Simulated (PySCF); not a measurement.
Gas-phase reaction: 2 CH3COOH + C2H4 ⇌ 2 CO2 + 2 C2H6

Energies from PySCF, thermal terms from the rigid-rotor harmonic-oscillator model, ideal gas at 1 bar. Table values come from the NASA 1993 polynomials. † marks an energy on the PBE0/def2-TZVP geometry and frequencies; other levels use their own. MP2 and CCSD(T) freeze the core. 6-31G* has spherical d functions here. All species are closed-shell singlets. B3LYP is the form with VWN-RPA correlation. MP2 isn't extrapolated to the basis-set limit; its ΔH°(298 K) is -217.1 kJ in def2-SVP and -181.7 kJ in def2-TZVPP. CCSD(T) isn't extrapolated to the basis-set limit; its ΔH°(298 K) is -188.2 kJ in def2-SVP and -156.9 kJ in def2-TZVPP. The harmonic model lacks anharmonicity and excited electronic states, which grow with temperature; levels with a mode under 35 cm⁻¹ are left out. Internal rotation in CH3COOH, C2H6 is treated as a harmonic vibration of one conformer, which makes the entropy rough.

| level | ΔH°(298 K), kJ | minus table | ΔG°(1200 K), kJ |
|---|---|---|---|
| table | -142.7 | - | -259.2 |
| B3LYP/6-31G* | -190.8 | -48.1 | -289.1 |
| B3LYP/def2-TZVP† | -174.4 | -31.7 | -271.9 |
| CCSD(T)/def2-TZVPP† | -156.9 | -14.2 | -254.3 |
| HF/6-31G* | -200.1 | -57.4 | -306.4 |
| HF/def2-TZVP† | -178.0 | -35.3 | -275.4 |
| M06-2X/def2-TZVP† | -142.6 | 0.1 | -240.0 |
| MP2/def2-SVP† | -217.1 | -74.4 | -314.5 |
| MP2/def2-TZVPP† | -181.7 | -39.0 | -279.1 |
| PBE0/def2-QZVP† | -150.1 | -7.4 | -247.5 |
| PBE0/def2-SVP† | -154.4 | -11.7 | -251.8 |
| ωB97X-V/def2-TZVP† | -153.4 | -10.7 | -250.8 |
